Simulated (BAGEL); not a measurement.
# CHClF2O (SMILES OC(F)(F)Cl) at HF/6-31G(d) (density fitting with qzvpp-jkfit, spherical functions)

Aim: the vertical singlet–triplet gap of CHClF2O at HF/6-31G* (density fitting with qzvpp-jkfit, spherical functions), from 2 runs. 

The results are computed with BAGEL 1.2.2.

1 further run of the same task is left out (set aside as unsound or not needed). Runs told in other sessions of the task aren't counted.

## 1. The structure to begin with

CHClF2O: 6 atoms, total charge 0, spin state singlet. SMILES: `OC(F)(F)Cl`. Geometry: relaxed at PBE0-D4/def2-TZVP. This is one conformer, not always the lowest.

Bond lengths: O1–C2 1.342 Å, C2–F3 1.344 Å, C2–F4 1.344 Å, C2–Cl5 1.756 Å, O1–H6 0.967 Å. Angles: O1–C2–F3 111.6°, O1–C2–F4 111.6°, O1–C2–Cl5 109.0°, F3–C2–F4 105.8°, F3–C2–Cl5 109.4°, F4–C2–Cl5 109.4°, C2–O1–H6 108.3°.

## 2. The energy at HF/6-31G(d) (density fitting with qzvpp-jkfit, spherical functions)

hf.json

```json
{ "bagel": [

{
  "title": "molecule",
  "basis": "6-31gs.json",
  "df_basis": "qzvpp-jkfit",
  "angstrom": "true",
  "geometry": [
    { "atom": "O", "xyz": [    0.108700,    0.330700,    1.041300 ] },
    { "atom": "C", "xyz": [    0.025500,    0.014400,   -0.260600 ] },
    { "atom": "F", "xyz": [   -1.234500,   -0.290400,   -0.615400 ] },
    { "atom": "F", "xyz": [    0.761100,   -1.071500,   -0.553600 ] },
    { "atom": "Cl", "xyz": [    0.588100,    1.375700,   -1.215700 ] },
    { "atom": "H", "xyz": [   -0.206800,   -0.422900,    1.557800 ] }
  ]
},
{ "title": "hf" },
{ "title": "print", "file": "orbitals.molden", "orbitals": "true" }

]}
```

The basis set 6-31G* is read from a file made from the Basis Set Exchange's data (not shown).

Started as:

```console
$ BAGEL_NUM_THREADS=1 BAGEL hf.json > hf.out
```

Output:

```text
* using 1 threads per process

  ===============================================================
  ===============================================================

  *** Geometry ***

  { "atom" : "O", "xyz" : [      0.205413,      0.624932,      1.967772 ] },
  { "atom" : "C", "xyz" : [      0.048188,      0.027212,     -0.492463 ] },
  { "atom" : "F", "xyz" : [     -2.332867,     -0.548776,     -1.162937 ] },
  { "atom" : "F", "xyz" : [      1.438271,     -2.024842,     -1.046152 ] },
  { "atom" : "Cl", "xyz" : [      1.111348,      2.599696,     -2.297340 ] },
  { "atom" : "H", "xyz" : [     -0.390795,     -0.799165,      2.943815 ] },

  Number of auxiliary basis functions:      452

  Since a DF basis is specified, we compute 2- and 3-index integrals:
    o Being stored without compression. Storage requirement is 0.021 GB

  Number of basis functions:       76
  Number of electrons      :       50

    * METHOD: MOLECULE                             0.17

  *** RHF ***

  === Nuclear Repulsion ===
   251.2856728570

      * DIIS with orbital gradients will be used.

  === RHF iteration (6-31gs.json) ===
      0       -771.39361409          0.02638604           0.05
      1       -771.56630955          0.01730128           0.05
      2       -771.65975033          0.00139436           0.05
      3       -771.66114052          0.00044936           0.05
      4       -771.66125322          0.00010580           0.05
      5       -771.66126302          0.00003980           0.05
      6       -771.66126415          0.00001308           0.05
      7       -771.66126428          0.00000276           0.05
      8       -771.66126428          0.00000110           0.05
      9       -771.66126428          0.00000047           0.05
     10       -771.66126428          0.00000016           0.05
     11       -771.66126428          0.00000006           0.05
     12       -771.66126428          0.00000003           0.05
     13       -771.66126428          0.00000001           0.05
    * SCF iteration converged.

    * Permanent dipole moment:
           (    0.173598,     0.387911,    -0.595863) a.u.

    * METHOD: HF                                   0.80

    * METHOD: PRINT                                0.01

  ===============================================================
```

Wall time 1.1 s (1 thread of Arm Neoverse V2, shared host).

## 3. The triplet

input.json

```json
{ "bagel" : [

{
  "title" : "molecule",
  "basis" : "6-31gs.json",
  "df_basis" : "qzvpp-jkfit",
  "angstrom" : true,
  "geometry" : [
    { "atom" : "O", "xyz" : [       0.108700,       0.330700,       1.041300 ] },
    { "atom" : "C", "xyz" : [       0.025500,       0.014400,      -0.260600 ] },
    { "atom" : "F", "xyz" : [      -1.234500,      -0.290400,      -0.615400 ] },
    { "atom" : "F", "xyz" : [       0.761100,      -1.071500,      -0.553600 ] },
    { "atom" : "Cl", "xyz" : [       0.588100,       1.375700,      -1.215700 ] },
    { "atom" : "H", "xyz" : [      -0.206800,      -0.422900,       1.557800 ] }
  ]
},

{
  "title" : "uhf",
  "nopen" : 2
},

{
  "title" : "print",
  "file" : "orbitals.molden",
  "orbitals" : true
}

]}
```

The basis set 6-31G* is read from a file made from the Basis Set Exchange's data (not shown).

Started as:

```console
$ BAGEL_NUM_THREADS=1 BAGEL input.json > input.out
```

Output:

```text
* using 1 threads per process

  ===============================================================
  ===============================================================

  *** Geometry ***

  { "atom" : "O", "xyz" : [      0.205413,      0.624932,      1.967772 ] },
  { "atom" : "C", "xyz" : [      0.048188,      0.027212,     -0.492463 ] },
  { "atom" : "F", "xyz" : [     -2.332867,     -0.548776,     -1.162937 ] },
  { "atom" : "F", "xyz" : [      1.438271,     -2.024842,     -1.046152 ] },
  { "atom" : "Cl", "xyz" : [      1.111348,      2.599696,     -2.297340 ] },
  { "atom" : "H", "xyz" : [     -0.390795,     -0.799165,      2.943815 ] },

  Number of auxiliary basis functions:      452

  Since a DF basis is specified, we compute 2- and 3-index integrals:
    o Being stored without compression. Storage requirement is 0.021 GB

  Number of basis functions:       76
  Number of electrons      :       50

    * METHOD: MOLECULE                             0.17

  *** Open-shell HF ***

  === Nuclear Repulsion ===
   251.2856728570

      * DIIS with orbital gradients will be used.

  === UHF iteration (6-31gs.json) ===
      0       -771.09755050          0.04741523           0.11
      1       -771.29856074          0.03206623           0.10
      2       -771.36752301          0.01868136           0.10
      3       -771.40104490          0.00145022           0.10
      4       -771.40316739          0.00036816           0.10
      5       -771.40338279          0.00016838           0.10
      6       -771.40344516          0.00006098           0.09
      7       -771.40345656          0.00003747           0.10
      8       -771.40345971          0.00002684           0.10
      9       -771.40346202          0.00001653           0.10
     10       -771.40346258          0.00000861           0.10
     11       -771.40346283          0.00000415           0.11
     12       -771.40346292          0.00000213           0.11
     13       -771.40346296          0.00000097           0.10
     14       -771.40346296          0.00000061           0.10
     15       -771.40346296          0.00000052           0.10
     16       -771.40346297          0.00000048           0.10
     17       -771.40346297          0.00000047           0.10
     18       -771.40346297          0.00000046           0.10
     19       -771.40346297          0.00000046           0.10
     20       -771.40346297          0.00000045           0.09
     21       -771.40346297          0.00000045           0.10
     22       -771.40346297          0.00000044           0.10
     23       -771.40346298          0.00000043           0.09
     24       -771.40346298          0.00000041           0.11
     25       -771.40346301          0.00000033           0.10
     26       -771.40346303          0.00000022           0.10
     27       -771.40346304          0.00000015           0.10
     28       -771.40346304          0.00000010           0.09
     29       -771.40346304          0.00000006           0.09
     30       -771.40346304          0.00000004           0.09
     31       -771.40346304          0.00000003           0.09
     32       -771.40346304          0.00000002           0.11
     33       -771.40346304          0.00000001           0.10
     34       -771.40346304          0.00000001           0.10
     35       -771.40346304          0.00000001           0.10
     36       -771.40346304          0.00000001           0.09
    * SCF iteration converged.

    * S^2 (UHF) is 2.0128

    * Permanent dipole moment:
           (    0.015183,     0.008317,    -0.288347) a.u.

    * METHOD: UHF                                  3.78

    * METHOD: PRINT                                0.01

  ===============================================================
```

It took 4.2 s on 1 thread of Arm Neoverse V2, shared host.

## 4. Summary of results

Level: HF/6-31G* (density fitting with qzvpp-jkfit, spherical functions).

```
                                        quantity          value
                           singlet: total energy  -771.66126 Eh
                          singlet: dipole moment         1.86 D
                            singlet: HOMO energy      -13.19 eV
                            singlet: LUMO energy        4.86 eV
                          singlet: HOMO–LUMO gap       18.04 eV
                           triplet: total energy  -771.40346 Eh
                          triplet: dipole moment         0.73 D
                                   triplet: ⟨S²⟩          2.013
vertical energy of the triplet above the singlet       7.015 eV
```

In words: At this shape the triplet lies 7.02 eV (162 kcal/mol) above the singlet.
